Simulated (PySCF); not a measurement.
NMR data simulated for an unnamed compound:

$^{1}$H NMR (300 MHz, computed): δ 6.87 (ddd, J = 76.3, 10.5, 4.7 Hz, 1H).

$^{13}$C{$^{1}$H} NMR (computed): δ 169.9 (C, ddd, J = 376.8, 359.6, 34.9 Hz), 127.0 (CH, ddd, J = 316.7, 68.6, 15.7 Hz).

- GFN2-xTB structure
- GIAO PBE0/pcSseg-1 shieldings
- spin–spin couplings from B3LYP/pcJ-1
- code: PySCF 2.14.0 with density-fitted response routines
- no solvent, single conformer, non-relativistic Hamiltonian

Chemical shifts δ = σref − σ; $^{1}$H and $^{13}$C against TMS, all at this level.

Which of these does the molecule contain: a CH3CH2 unit, a tert-butyl group, a methoxy group, a non-aromatic C=C double bond?

## Answers


- A CH3CH2 unit: no.
- A tert-butyl group: no.
- A methoxy group: no.
- A non-aromatic C=C double bond: yes.

The data belong to `InChI=1S/C2HF3/c3-1-2(4)5/h1H`; they needn't prove each group on their own.

Carbon signals by region: 1 in the far downfield region (above 160 ppm), 1 in the sp2 and nitrile region (100–160 ppm). Above 160 ppm: 169.9, fully substituted alkene carbon.

Common functionals overestimate the size of one-bond C–F couplings by tens of Hz; these are unscaled. Splittings below 1 Hz are ignored in the labels, and close J values are merged. Shifts are as computed. Against solution values, carbons near 30 ppm lie about +3 ppm off and those near 130 ppm about +5 ppm. Of 1211 compounds with measured shifts, 218 miss one by over three times the rms of a fit or turn the order of signals round; such compounds aren't used in these exercises.

Wall time of the runs with 6 atoms in the input: PBE0/pcSseg-1 NMR shielding, 4.4 s; B3LYP/pcJ-1 indirect spin-spin coupling, 12 s. They ran on one thread (processor not recorded). Each time covers all that its run computed.
